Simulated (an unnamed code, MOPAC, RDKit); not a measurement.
Complex: C2H4 (SMILES C=C) (first 6 atoms) with C2H2 (SMILES C#C); geometry from B3LYP-D3(BJ)/def2-TZVP, rigid monomers moved along the line of their centres of mass till C2···H9 is 2.51 Å.
(charge 0, multiplicity 1):
```json
[
 {"atom": "C", "x (Å)": "-0.7172", "y (Å)": "-0.1881", "z (Å)": "-0.1177"},
 {"atom": "C", "x (Å)": "0.6038", "y (Å)": "-0.0871", "z (Å)": "-0.1616"},
 {"atom": "H", "x (Å)": "-1.3570", "y (Å)": "0.6850", "z (Å)": "-0.1639"},
 {"atom": "H", "x (Å)": "-1.2126", "y (Å)": "-1.1480", "z (Å)": "-0.0357"},
 {"atom": "H", "x (Å)": "1.2435", "y (Å)": "-0.9603", "z (Å)": "-0.1174"},
 {"atom": "H", "x (Å)": "1.0992", "y (Å)": "0.8726", "z (Å)": "-0.2454"},
 {"atom": "C", "x (Å)": "0.0552", "y (Å)": "0.1347", "z (Å)": "3.3385"},
 {"atom": "C", "x (Å)": "0.0977", "y (Å)": "0.2335", "z (Å)": "4.5312"},
 {"atom": "H", "x (Å)": "0.0175", "y (Å)": "0.0473", "z (Å)": "2.2774"},
 {"atom": "H", "x (Å)": "0.1356", "y (Å)": "0.3209", "z (Å)": "5.5895"}
]
```

Counterpoise-corrected where a basis set is named; no monomer relaxation. RDKit's UFF carries no charges.

The state that PM7 reach isn't checked; PM7 holds dispersion and hydrogen-bond terms.

Codes used: unnamed code (Gaussian orbitals); MOPAC for PM7 (differences of heats of formation); RDKit for the force fields. Values without a source in brackets are computed.

Q: What is the computed interaction energy (UFF)?

A: 1.9 kcal/mol

The unnamed code is a first-principles code.
